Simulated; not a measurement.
# Trigonal (grey) selenium under LDA: how the plane-wave cutoff moves the result

A convergence test of the plane-wave cutoff. The geometry was relaxed under LDA beforehand and stays fixed; 8 values are run, from 150 to 800 eV. Wanted are the values from which on the energy stays within 10 and 1 meV/atom, and the pressure within 0.5 GPa, of the last run. Within the series other settings stay, but some runs also write fields, which adds to their time. Spin polarisation is left out.

Method: DFT LDA, plane waves with PAW, scalar-relativistic.

### Step 1. The starting structure

Symmetry: P3_121, No. 152, trigonal system. The conventional cell has a = 3.953 Å, b = 3.953 Å, c = 5.121 Å, α = 90.00°, β = 90.00°, γ = 120.00°. Se (site symmetry 2) has 2 Se at 2.44 Å as nearest neighbours.

Coordinates:

```xyz
3
Lattice="3.9535 0.0000 0.0000 -1.9767 3.4238 0.0000 0.0000 0.0000 5.1205" Properties=species:S:1:pos:R:3 pbc="T T T"
Se   -0.9711    3.4238    1.7068
Se    3.4507    0.8709    3.4137
Se    1.4739    2.5529    5.1205
```

### Step 2. The usual settings first

Input file input.yaml:

```yaml
crystal:
  lattice:
    - [3.9534579885, 0.0, 0.0]
    - [-1.9767289943, 3.4237950508, 0.0]
    - [0.0, 0.0, 5.1205317866]
  atoms:
    - { symbol: Se, position: [0.2543546533, 1.0, 0.3333333333] }
    - { symbol: Se, position: [1.0, 0.2543546533, 0.6666666667] }
    - { symbol: Se, position: [0.7456453467, 0.7456453467, 1.0] }
hamiltonian:
  xc: lda
  pseudopotentials:
    kind: paw
    paw:
      Se: "pseudopotentials/Se.paw"
basis:
  ecutwfc: 420
  fft_grid_basis: typed
kpoints:
  mp_grid: { grid: [9, 9, 6], shift: [0, 0, 0] }
magnetization:
  spin_polarized: false
scf:
  occupations: { method: fermi_dirac, width: 0.05 }
  lower_state_search: "off"
output:
  stress: true
```

On the command line:

```bash
$ dft run input.yaml --threads 2 --pin off --max-ram 5120MiB --backend cpu --events-out ev --progress --plain --runs-dir out
```

What it wrote, shortened:

```text
Warning: <dir> the record states the generating functional pbe (its physics header spells it `PBE`), which answers neither for hamiltonian.xc's functional nor for the lda family's — results may be inconsistent (PPs are generated against a specific XC)
Warning: RAYON_NUM_THREADS=2 ignored (pool sized by the plan → 2); use --threads N
[...]
Pseudopotentials: kind: paw
Pseudopotential: Se, paw, valence charge 16, recommended cutoff 420 eV (normal), <dir>
Functional definition: SPW92
[...]
Crystal: 3 atoms, lattice volume = 69.311 Å³
Basis set: ecut = 420 eV, 1385 PW (Γ)
Bands: 28, of which v1, the nominal top of the filled ones, is band 24 counted from 1 (23 counted from 0)
Symmetry: 6 space group operations
Space group: P3121 (ITA 152), of the structure as read, at distance tolerance 4.1e-5 Å
k-points: 62 of 486 (time reversal used)
[...]
SCF iter   1: F=—  HF=-16149.780076 eV  |F-HF|=—  |Δ(HF+E_count)|=         —  Δρ=5.51e-3  dr2=9.91e-3  ethr=1.77e-3  ⟨swp⟩=5.9  Hψ=7186  notcnv=0
[...]
SCF iter   6: F=-16149.776560 eV  HF=-16149.776560 eV  |F-HF|=2.00e-9  |Δ(HF+E_count)|=   1.21e-7  Δρ=5.45e-6  dr2=2.63e-8  ethr=2.08e-10  ⟨swp⟩=4.3  Hψ=6633  notcnv=0
[...]
SCF converged after 6 iterations
Free energy (F): -16149.776560 eV
[...]
E sigma→0 (E₀):  -16149.776421 eV
Entropy (-TS):   -0.000279 eV (-0.093 meV/atom)
Fermi energy:    9.219800 eV
[...]
--- Stress (GPa, compression-positive) ---
       -0.039557       0.000000       0.000000
        0.000000      -0.039557      -0.000000
       -0.000000      -0.000000      -0.047556
  P = ⅓ Tr σ = -0.0422 GPa (-0.422 kbar)
```

Wall time 2.6 s (2 threads of Intel Xeon Platinum 8488C (Sapphire Rapids), shared host); peak memory 0.4 GiB.

### Step 3. Cutoff 150 eV

The run at 150 eV.

Edit input.yaml of step 2 so:

```diff
@@ -16,3 +16,3 @@
 basis:
-  ecutwfc: 420
+  ecutwfc: 150
   fft_grid_basis: typed
```

On the command line:

```bash
$ dft run input.yaml --threads 2 --pin off --max-ram 5120MiB --backend cpu --events-out ev --progress --plain --runs-dir out
```

What it wrote, shortened:

```text
Warning: basis.ecutwfc = 150 eV is below the records' recommended 420 eV, and the density's cutoff is lower with it unless basis.ecutrho_ratio is high enough to keep the records' density cutoff: compare with a run at a higher cutoff
Warning: <dir> the record states the generating functional pbe (its physics header spells it `PBE`), which answers neither for hamiltonian.xc's functional nor for the lda family's — results may be inconsistent (PPs are generated against a specific XC)
Warning: RAYON_NUM_THREADS=2 ignored (pool sized by the plan → 2); use --threads N
[...]
Pseudopotentials: kind: paw
Pseudopotential: Se, paw, valence charge 16, recommended cutoff 420 eV (normal), <dir>
Functional definition: SPW92
[...]
Crystal: 3 atoms, lattice volume = 69.311 Å³
Basis set: ecut = 150 eV, 287 PW (Γ)
Bands: 28, of which v1, the nominal top of the filled ones, is band 24 counted from 1 (23 counted from 0)
Symmetry: 6 space group operations
Space group: P3121 (ITA 152), of the structure as read, at distance tolerance 4.1e-5 Å
k-points: 62 of 486 (time reversal used)
[...]
SCF iter   1: F=—  HF=-16115.062866 eV  |F-HF|=—  |Δ(HF+E_count)|=         —  Δρ=5.15e-2  dr2=8.55e-1  ethr=1.77e-3  ⟨swp⟩=4.2  Hψ=5844  notcnv=0
[...]
SCF iter   7: F=-16104.525476 eV  HF=-16104.525475 eV  |F-HF|=3.55e-9  |Δ(HF+E_count)|=   2.01e-7  Δρ=3.85e-6  dr2=8.91e-9  ethr=2.08e-10  ⟨swp⟩=3.2  Hψ=4048  notcnv=0
[...]
SCF converged after 7 iterations
Free energy (F): -16104.525476 eV
[...]
E sigma→0 (E₀):  -16104.525321 eV
Entropy (-TS):   -0.000308 eV (-0.103 meV/atom)
Fermi energy:    8.574949 eV
[...]
--- Stress (GPa, compression-positive) ---
        4.244460       0.000000       0.000000
        0.000000       4.244460      -0.000000
       -0.000000      -0.000000      -0.869132
  P = ⅓ Tr σ = 2.5399 GPa (25.399 kbar)
```

Wall time 1 s (2 threads of Intel Xeon Platinum 8488C (Sapphire Rapids), shared host); peak memory 0.36 GiB.

### Step 4. Cutoff 200 eV

The run at 200 eV.

Edit input.yaml of step 3 so:

```diff
@@ -16,3 +16,3 @@
 basis:
-  ecutwfc: 150
+  ecutwfc: 200
   fft_grid_basis: typed
```

On the command line:

```bash
$ dft run input.yaml --threads 2 --pin off --max-ram 5120MiB --backend cpu --events-out ev --progress --plain --runs-dir out
```

What it wrote, shortened:

```text
Warning: basis.ecutwfc = 200 eV is below the records' recommended 420 eV, and the density's cutoff is lower with it unless basis.ecutrho_ratio is high enough to keep the records' density cutoff: compare with a run at a higher cutoff
Warning: <dir> the record states the generating functional pbe (its physics header spells it `PBE`), which answers neither for hamiltonian.xc's functional nor for the lda family's — results may be inconsistent (PPs are generated against a specific XC)
Warning: RAYON_NUM_THREADS=2 ignored (pool sized by the plan → 2); use --threads N
[...]
Pseudopotentials: kind: paw
Pseudopotential: Se, paw, valence charge 16, recommended cutoff 420 eV (normal), <dir>
Functional definition: SPW92
[...]
Crystal: 3 atoms, lattice volume = 69.311 Å³
Basis set: ecut = 200 eV, 449 PW (Γ)
Bands: 28, of which v1, the nominal top of the filled ones, is band 24 counted from 1 (23 counted from 0)
Symmetry: 6 space group operations
Space group: P3121 (ITA 152), of the structure as read, at distance tolerance 4.1e-5 Å
k-points: 62 of 486 (time reversal used)
[...]
SCF iter   1: F=—  HF=-16142.884635 eV  |F-HF|=—  |Δ(HF+E_count)|=         —  Δρ=1.10e-2  dr2=2.76e-2  ethr=1.77e-3  ⟨swp⟩=5.0  Hψ=6042  notcnv=0
[...]
SCF iter   7: F=-16141.073038 eV  HF=-16141.073038 eV  |F-HF|=3.26e-10  |Δ(HF+E_count)|=   3.78e-8  Δρ=1.95e-6  dr2=2.59e-9  ethr=2.08e-10  ⟨swp⟩=3.0  Hψ=4031  notcnv=0
[...]
SCF converged after 7 iterations
Free energy (F): -16141.073038 eV
[...]
E sigma→0 (E₀):  -16141.072878 eV
Entropy (-TS):   -0.000320 eV (-0.107 meV/atom)
Fermi energy:    8.995587 eV
[...]
--- Stress (GPa, compression-positive) ---
        0.218356       0.000000      -0.000000
        0.000000       0.218356      -0.000000
       -0.000000      -0.000000      -1.346566
  P = ⅓ Tr σ = -0.3033 GPa (-3.033 kbar)
```

Run time: 1.2 s. Hardware: 2 threads of Intel Xeon Platinum 8488C (Sapphire Rapids), shared host; peak memory 0.39 GiB.

### Step 5. Cutoff 250 eV

The run at 250 eV.

Edit input.yaml of step 4 so:

```diff
@@ -16,3 +16,3 @@
 basis:
-  ecutwfc: 200
+  ecutwfc: 250
   fft_grid_basis: typed
@@ -27 +27,5 @@
   stress: true
+  write_density: true
+  write_potential: true
+  elf: true
+  volumetric_format: npy
```

On the command line:

```bash
$ dft run input.yaml --threads 2 --pin off --max-ram 5120MiB --backend cpu --events-out ev --progress --plain --runs-dir out
```

What it wrote, shortened:

```text
Warning: basis.ecutwfc = 250 eV is below the records' recommended 420 eV, and the density's cutoff is lower with it unless basis.ecutrho_ratio is high enough to keep the records' density cutoff: compare with a run at a higher cutoff
Warning: <dir> the record states the generating functional pbe (its physics header spells it `PBE`), which answers neither for hamiltonian.xc's functional nor for the lda family's — results may be inconsistent (PPs are generated against a specific XC)
Warning: RAYON_NUM_THREADS=2 ignored (pool sized by the plan → 2); use --threads N
[...]
Pseudopotentials: kind: paw
Pseudopotential: Se, paw, valence charge 16, recommended cutoff 420 eV (normal), <dir>
Functional definition: SPW92
[...]
Crystal: 3 atoms, lattice volume = 69.311 Å³
Basis set: ecut = 250 eV, 625 PW (Γ)
Bands: 29, of which v1, the nominal top of the filled ones, is band 24 counted from 1 (23 counted from 0)
Symmetry: 6 space group operations
Space group: P3121 (ITA 152), of the structure as read, at distance tolerance 4.1e-5 Å
k-points: 62 of 486 (time reversal used)
[...]
SCF iter   1: F=—  HF=-16148.779261 eV  |F-HF|=—  |Δ(HF+E_count)|=         —  Δρ=5.10e-3  dr2=8.16e-3  ethr=1.77e-3  ⟨swp⟩=5.9  Hψ=6781  notcnv=0
[...]
SCF iter   6: F=-16148.632752 eV  HF=-16148.632752 eV  |F-HF|=7.70e-9  |Δ(HF+E_count)|=   4.99e-8  Δρ=4.23e-6  dr2=1.34e-8  ethr=2.08e-10  ⟨swp⟩=7.5  Hψ=9634  notcnv=0
[...]
SCF converged after 6 iterations
Free energy (F): -16148.632752 eV
[...]
E sigma→0 (E₀):  -16148.632606 eV
Entropy (-TS):   -0.000292 eV (-0.097 meV/atom)
Fermi energy:    9.170571 eV
[...]
--- Stress (GPa, compression-positive) ---
        0.356849       0.000000      -0.000000
        0.000000       0.356849      -0.000000
       -0.000000      -0.000000       0.313476
  P = ⅓ Tr σ = 0.3424 GPa (3.424 kbar)
--- Band table (eV; the first three rows and the last of 62) ---
[...]
```

Wall time 2.2 s (2 threads of Intel Xeon Platinum 8488C (Sapphire Rapids), shared host); peak memory 0.39 GiB.

### Step 6. Cutoff 300 eV

The run at 300 eV.

Edit input.yaml of step 5 so:

```diff
@@ -16,3 +16,3 @@
 basis:
-  ecutwfc: 250
+  ecutwfc: 300
   fft_grid_basis: typed
```

On the command line:

```bash
$ dft run input.yaml --threads 2 --pin off --max-ram 5120MiB --backend cpu --events-out ev --progress --plain --runs-dir out
```

What it wrote, shortened:

```text
Warning: basis.ecutwfc = 300 eV is below the records' recommended 420 eV, and the density's cutoff is lower with it unless basis.ecutrho_ratio is high enough to keep the records' density cutoff: compare with a run at a higher cutoff
Warning: <dir> the record states the generating functional pbe (its physics header spells it `PBE`), which answers neither for hamiltonian.xc's functional nor for the lda family's — results may be inconsistent (PPs are generated against a specific XC)
Warning: RAYON_NUM_THREADS=2 ignored (pool sized by the plan → 2); use --threads N
[...]
Pseudopotentials: kind: paw
Pseudopotential: Se, paw, valence charge 16, recommended cutoff 420 eV (normal), <dir>
Functional definition: SPW92
[...]
Crystal: 3 atoms, lattice volume = 69.311 Å³
Basis set: ecut = 300 eV, 855 PW (Γ)
Bands: 29, of which v1, the nominal top of the filled ones, is band 24 counted from 1 (23 counted from 0)
Symmetry: 6 space group operations
Space group: P3121 (ITA 152), of the structure as read, at distance tolerance 4.1e-5 Å
k-points: 62 of 486 (time reversal used)
[...]
SCF iter   1: F=—  HF=-16149.708247 eV  |F-HF|=—  |Δ(HF+E_count)|=         —  Δρ=5.17e-3  dr2=9.19e-3  ethr=1.77e-3  ⟨swp⟩=5.9  Hψ=7310  notcnv=0
[...]
SCF iter   6: F=-16149.700063 eV  HF=-16149.700063 eV  |F-HF|=2.47e-9  |Δ(HF+E_count)|=   1.19e-7  Δρ=3.29e-6  dr2=9.47e-9  ethr=2.08e-10  ⟨swp⟩=8.3  Hψ=10731  notcnv=0
[...]
SCF converged after 6 iterations
Free energy (F): -16149.700063 eV
[...]
E sigma→0 (E₀):  -16149.699921 eV
Entropy (-TS):   -0.000284 eV (-0.095 meV/atom)
Fermi energy:    9.213789 eV
[...]
--- Stress (GPa, compression-positive) ---
       -0.034828      -0.000000      -0.000000
        0.000000      -0.034828      -0.000000
       -0.000000      -0.000000      -0.039209
  P = ⅓ Tr σ = -0.0363 GPa (-0.363 kbar)
--- Band table (eV; the first three rows and the last of 62) ---
[...]
```

It took 2.5 s on 2 threads of Intel Xeon Platinum 8488C (Sapphire Rapids), shared host; peak memory 0.38 GiB.

[end of part 1 of 2]
